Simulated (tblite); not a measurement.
Input of a run (GFN2-xTB geometry optimisation, gas phase (tblite 0.8.0)), started from a force field or distance geometry:
```
{"job": {"kind": "relax", "xc": "GFN2-xTB", "basis": "xTB"}, "charge": 0, "multiplicity": 1}
C      1.999600     0.577300    -0.235400
N      0.596700     0.745400     0.071000
C     -0.241800    -0.172400    -0.169700
C      0.095600    -1.461900    -0.819300
C     -1.669100     0.100100     0.203200
S     -1.833200     1.745600     0.950400
H      2.339800    -0.455700    -0.249000
H      2.279800     1.106200    -1.171800
H      2.554900     1.091100     0.599800
H      0.330800    -1.314500    -1.859100
H     -0.817600    -2.095100    -0.751100
H      0.890800    -1.984600    -0.237000
H     -2.000000    -0.691700     0.891500
H     -2.215800     0.133700    -0.771600
H     -2.315000     2.684400     0.020600
```

Output (eV, eV/Å):
```
step      E/eV     max force
  0    -524.53793    2.065
  1    -524.71462    1.338
  2    -524.79625    0.938
  3    -524.86871    0.707
  4    -524.92268    0.602
  5    -524.94495    0.317
  6    -524.95705    0.249
  7    -524.96407    0.220
  8    -524.97152    0.229
  9    -524.97837    0.232
 10    -524.98318    0.160
 11    -524.98600    0.157
 12    -524.98867    0.181
 13    -524.99195    0.188
 14    -524.99522    0.150
 15    -524.99775    0.142
 16    -524.99966    0.167
 17    -525.00169    0.184
 18    -525.00447    0.162
 19    -525.00819    0.170
 20    -525.01272    0.220
 21    -525.01797    0.286
 22    -525.02360    0.261
 23    -525.02830    0.187
 24    -525.03159    0.161
 25    -525.03461    0.183
 26    -525.03405    0.571
 27    -525.04065    0.214
 28    -525.04398    0.156
 29    -525.04988    0.483
 30    -525.05549    0.183
 31    -525.06022    0.180
 32    -525.06411    0.721
 33    -525.07338    0.117
 34    -525.07732    0.124
 35    -525.08087    0.451
 36    -525.08491    0.171
 37    -525.08850    0.144
 38    -525.09660    0.142
 39    -525.10021    0.179
 40    -525.10362    0.189
 41    -525.10726    0.150
 42    -525.10917    0.152
 43    -525.11119    0.121
 44    -525.11328    0.179
 45    -525.11532    0.112
 46    -525.11701    0.144
 47    -525.11885    0.141
 48    -525.12078    0.140
 49    -525.12337    0.138
 50    -525.12542    0.124
 51    -525.12718    0.126
 52    -525.12887    0.100
 53    -525.13031    0.209
 54    -525.13266    0.211
 55    -525.13529    0.195
 56    -525.14161    0.222
 57    -525.14376    0.166
 58    -525.14628    0.115
 59    -525.14850    0.131
 60    -525.14927    0.089
 61    -525.15034    0.066
 62    -525.15170    0.057
 63    -525.15201    0.061
 64    -525.15236    0.054
 65    -525.15273    0.045
 66    -525.15297    0.040
 67    -525.15314    0.042
 68    -525.15330    0.040
 69    -525.15352    0.036
 70    -525.15376    0.036
 71    -525.15399    0.031
 72    -525.15416    0.027
 73    -525.15428    0.027
 74    -525.15438    0.026
 75    -525.15447    0.024
 76    -525.15458    0.020
 77    -525.15468    0.022
 78    -525.15476    0.024
 79    -525.15483    0.020
 80    -525.15488    0.013
 81    -525.15492    0.011
 82    -525.15494    0.010
```

Problem. Summarise the run.

Solution. The energy falls by 0.617 eV over 82 L-BFGS steps, the largest force on an atom goes from 2.06 to 0.010 eV/Å, and the atoms move by 0.478 Å rms after alignment. The bond that changes most is S6–H15 (thiol sulfur to S–H hydrogen), which shortens by 0.074 Å. Bonds longer at the end by more than 0.005 Å: 4 of 14; shorter: 9. Among the angles that change most is C5–S6–H15, from 111.3° to 92.3°. Among the dihedrals that turn most is H14–C5–S6–H15, from -13° to -125°. The energy rose by more than 1e-5 eV at step 26. The first step brought 29 % of the lowering.

Problem. What are the final bond lengths?

Solution. C1–N2 1.430 Å, N2=C3 1.258 Å, C3–C4 1.506 Å, C3–C5 1.500 Å, C5–S6 1.823 Å, C1–H7 1.094 Å, C1–H8 1.092 Å, C1–H9 1.090 Å, C4–H10 1.089 Å, C4–H11 1.086 Å, C4–H12 1.090 Å, C5–H13 1.093 Å, C5–H14 1.092 Å, S6–H15 1.333 Å. Numbering counts from 1 in the input's order; the species is `C/C(=N\C)CS`.

The run took 0.7 s of wall time on one thread of an Arm Neoverse N1, shared host.

GFN2-xTB frequencies show an imaginary mode (43i cm⁻¹), so the point is no minimum at that level.

These are computed values.
